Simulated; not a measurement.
Input for the program: U-CCSD(T)/cc-pVTZ on BH, a point of a bond scan (R = 2.836 Å).

Input:
```yaml
crystal:
  periodic: [false, false, false]
  atoms:
    - {symbol: B, position_ang: [-0.00000000, -0.00000000, -0.20550988]}
    - {symbol: H, position_ang: [0.00000000, 0.00000000, 2.63052646]}
basis:
  gaussian:
    orbitals: cc-pVTZ
correlation: {method: ccsd_t, electrons: outside_noble_gas}
scf: {omitted_lower_state_checks: [cluster_reference]}
magnetization: {spin_polarized: true, initial_magnetization: 0}
```

Output:

```
WARN dft: RAYON_NUM_THREADS=1 ignored (pool sized by the plan → 1); use --threads N
Functional definition: HF
these checks for a lower state are left out or cut short: cluster_reference
integrals: 0.02 GiB planned
242 factors; integrals over basis functions are off by at most 1.9e-3 eV
mean field: 0.05 GiB planned
mean field evaluation 1: about -677.3646 eV, gradient 8.8e0 eV
mean field evaluation 2: about -677.3651 eV, gradient 8.8e0 eV
mean field evaluation 4: about -679.3090 eV, gradient 9.1e-1 eV
mean field evaluation 8: about -679.3225 eV, gradient 1.7e-3 eV
mean field evaluation 16: about -679.3300 eV, gradient 4.8e-1 eV
mean field evaluation 32: about -681.2025 eV, gradient 1.9e-1 eV
mean field evaluation 64: about -681.1184 eV, gradient 6.7e-1 eV
mean field evaluation 96: about -681.2019 eV, gradient 6.2e-2 eV
mean field evaluation 128: about -681.1205 eV, gradient 2.8e-6 eV
mean field -681.20321221 eV, -25.0337563125 hartree, gradient 4.0e-6 eV, S^2 0.940527; 15 other end points of the search recorded, 0 dependent functions left out
1 core orbitals not correlated
reference -681.20321221 eV, -25.0337563125 hartree; 2, 2 occupied and 41, 41 virtual orbitals, 242 factors
second order -1.25395190 eV of doubles, -0.00000000 eV of singles
coupled cluster: 0.07 GiB planned
cycle   1  -1.58532648 eV  change   -3.3e-1 eV  update   6.3e-2
cycle   2  -1.82737531 eV  change   -2.4e-1 eV  update   3.3e-2
cycle   3  -1.84964576 eV  change   -2.2e-2 eV  update   1.3e-2
cycle   4  -1.86009440 eV  change   -1.0e-2 eV  update   9.1e-3
cycle   5  -1.86903941 eV  change   -8.9e-3 eV  update   8.1e-3
cycle   6  -1.88172149 eV  change   -1.3e-2 eV  update   6.7e-3
cycle   7  -1.90149228 eV  change   -2.0e-2 eV  update   5.2e-3
cycle   8  -1.91957536 eV  change   -1.8e-2 eV  update   3.4e-3
cycle   9  -1.92151762 eV  change   -1.9e-3 eV  update   1.1e-3
cycle  10  -1.92302333 eV  change   -1.5e-3 eV  update   3.5e-4
cycle  11  -1.92319167 eV  change   -1.7e-4 eV  update   1.5e-4
cycle  12  -1.92309229 eV  change    9.9e-5 eV  update   7.4e-5
cycle  13  -1.92306915 eV  change    2.3e-5 eV  update   3.3e-5
cycle  14  -1.92307966 eV  change   -1.1e-5 eV  update   1.5e-5
cycle  15  -1.92308603 eV  change   -6.4e-6 eV  update   7.1e-6
cycle  16  -1.92308404 eV  change    2.0e-6 eV  update   3.7e-6
cycle  17  -1.92308229 eV  change    1.7e-6 eV  update   1.4e-6
coupled cluster: 0.07 GiB planned
perturbative correction -0.07875589 eV, -0.0028942256 hartree
WARN: the results are in doubt because among natural orbitals full CI differs from the method by -0.118 eV
Total energy: -683.20505039 eV, -25.1073225088 hartree
In doubt: among natural orbitals full CI differs from the method by -0.118 eV
Checks for a lower state left out: cluster_reference
```

Self-consistency was reached. Its determinant has ⟨S²⟩ = 0.94, a mixture of spin states.

Warnings raised: large difference.

Cost: very roughly 0.9 core-seconds.
